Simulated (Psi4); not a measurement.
**NO2F (nitryl fluoride): HF/6-31G(d) (spherical functions, sweep point 3)**

Aim: the vertical ionisation energy of NO2F (nitryl fluoride) at HF/6-31G* (spherical functions, sweep point 3), from 2 runs. 

The calculation is run with Psi4 1.11.

4 further runs of the same task are left out: 4 set aside as unsound or not needed.

## Step 1: The system as given

NO2F has 4 atoms, charge 0, and is taken as a singlet. As SMILES, `O=[N+]([O-])F`. Geometry: relaxed at GFN2-xTB.

Bond lengths: O1–N2 1.145 Å, N2–O3 1.145 Å. Angles: O1–N2–O3 140.2°. A long bond or contact: N2–F4 1.545 Å.

## Step 2: The energy at HF/6-31G(d) (spherical functions, sweep point 3)

File calc.dat:

```
memory 1600 mb

molecule m {
  O      0.35666691     0.88051789     2.10829185
  N      0.20732185    -0.18564669     0.23058438
  O      0.89860257    -2.01098985    -0.70492454
  F     -1.46259133     1.31611866    -1.63395169
  units bohr
  symmetry c1
}

set {
  reference rhf
  puream true
  scf_type pk
  d_convergence 0.0001
  e_convergence 0.0001
}

energy("hf/6-31G*")
```

Command:

```
psi4 calc.dat calc.out -n 1
```

calc.out:

```text
[...]
  Running in c1 symmetry.
[...]
  Nuclear repulsion =  123.467880134202574
[...]
  Multiplicity = 1
[...]
  Nalpha       = 16
  Nbeta        = 16
[...]
    Number of basis functions: 56
[...]
   @RHF iter   1:  -303.18517795097642   -2.67457e-01   1.33880e-02 ADIIS/DIIS
[...]
   @RHF iter   6:  -303.39480812672383   -4.53466e-05   4.37411e-05 DIIS
[...]
    Orbital Energies [Eh]
    ---------------------
    Doubly Occupied:
       1A    -26.328493     2A    -20.712930     3A    -20.712846
       4A    -16.005085     5A     -1.772676     6A     -1.574093
       7A     -1.570277     8A     -0.956227     9A     -0.869857
      10A     -0.852302    11A     -0.831597    12A     -0.677071
      13A     -0.651711    14A     -0.575348    15A     -0.563807
      16A     -0.556047
[...]
  @RHF Final Energy:  -303.39480812672383
   => Energetics <=
    Nuclear Repulsion Energy =            123.4678801342025736
    One-Electron Energy =                -663.3061347066054623
    Two-Electron Energy =                 236.4434464456790863
    Total Energy =                       -303.3948081267237740
[...]
 Multipole Moments:
 ------------------------------------------------------------------------------------
     Multipole            Electronic (a.u.)      Nuclear  (a.u.)        Total (a.u.)
 ------------------------------------------------------------------------------------
 L = 1.  Multiply by 2.5417464519 to convert [e a0] to [Debye]
 Dipole X            :         -0.4796994            0.6963496            0.2166502
 Dipole Y            :          0.4324270           -0.6266305           -0.1942035
 Dipole Z            :         -0.5367476            0.7779552            0.2412076
 Magnitude           :                                                    0.3779331
[...]
```

Run time: 1.4 s. Hardware: 1 thread of Intel Xeon Platinum 8488C (Sapphire Rapids), shared host; peak memory 0.2 GiB.

## Step 3: The doublet cation, same level

File input.in:

```
memory 1600 MB

molecule geom {
  1 2
  O      0.35666691     0.88051789     2.10829185
  N      0.20732185    -0.18564669     0.23058438
  O      0.89860257    -2.01098985    -0.70492454
  F     -1.46259133     1.31611866    -1.63395169
  units au
  symmetry c1
}

set basis 6-31G*
set reference uhf
set puream true
set scf_type pk
set d_convergence 0.0001
set e_convergence 0.0001
set maxiter 150

energy_value, wavefunction = energy('hf', return_wfn=True)
```

Command:

```
psi4 -n 1 input.in input.out
```

input.out:

```text
[...]
  Running in c1 symmetry.
[...]
  Nuclear repulsion =  123.467880134202574
[...]
  Multiplicity = 2
[...]
  Nalpha       = 16
  Nbeta        = 15
[...]
    Number of basis functions: 56
[...]
   @UHF iter   1:  -302.61383194262800    3.03889e-01   1.38852e-02 ADIIS/DIIS
[...]
   @UHF iter  12:  -302.91446905864558   -9.52989e-06   2.62644e-05 DIIS
[...]
   @S^2 Observed:                1.264712173E+00
[...]
    Orbital Energies [Eh]
    ---------------------
    Alpha Occupied:
       1A    -26.613743     2A    -21.156482     3A    -21.155831
       4A    -16.288955     5A     -2.156021     6A     -1.992103
       7A     -1.820374     8A     -1.338617     9A     -1.267554
      10A     -1.227312    11A     -1.197907    12A     -1.088608
      13A     -0.976021    14A     -0.935839    15A     -0.928273
      16A     -0.901049
    Alpha Virtual:
      17A     -0.254887    18A     -0.104710    19A      0.086707
      20A      0.335211    21A      0.481810    22A      0.516400
      23A      0.541636    24A      0.597118    25A      0.701202
[...]
  @UHF Final Energy:  -302.91446905864558
   => Energetics <=
    Nuclear Repulsion Energy =            123.4678801342025736
    One-Electron Energy =                -652.1798567154826287
    Two-Electron Energy =                 225.7975075226344757
    Total Energy =                       -302.9144690586455795
  UHF NO Occupations:
  HONO-2 :   14  A 1.9916926
  HONO-1 :   15  A 1.7178455
[...]
 Multipole Moments:
 ------------------------------------------------------------------------------------
     Multipole            Electronic (a.u.)      Nuclear  (a.u.)        Total (a.u.)
 ------------------------------------------------------------------------------------
 L = 1.  Multiply by 2.5417464519 to convert [e a0] to [Debye]
 Dipole X            :         -0.1554564            0.6963496            0.5408932
 Dipole Y            :          0.1409564           -0.6266305           -0.4856742
 Dipole Z            :         -0.1732020            0.7779552            0.6047532
 Magnitude           :                                                    0.9456063
[...]
```

Wall time 1.6 s (1 thread of Intel Xeon Platinum 8488C (Sapphire Rapids), shared host); peak memory 0.21 GiB.

## Step 4: Results

Level: HF/6-31G* (spherical functions, sweep point 3).

| quantity | value |
| --- | --- |
| singlet NO2F: total energy | -303.39481 Eh |
| singlet NO2F: dipole moment | 0.96 D |
| singlet NO2F: HOMO energy | -15.13 eV |
| singlet NO2F: LUMO energy | 2.25 eV |
| singlet NO2F: HOMO–LUMO gap | 17.39 eV |
| doublet cation: total energy | -302.91447 Eh |
| doublet cation: HOMO energy (highest over α and β) | -23.19 eV |
| doublet cation: LUMO energy (lowest over α and β) | -10.74 eV |
| doublet cation: ⟨S²⟩ | 1.265 |
| vertical ionisation energy (to the doublet cation) | 13.071 eV |

The vertical ionisation energy comes to 13.07 eV (301 kcal/mol). The negative HOMO energy of the first species, 15.13 eV, lies 2.06 eV above that difference. ⟨S²⟩ (doublet cation) is 1.26 where a pure doublet has 0.75: the reference is spin-contaminated.
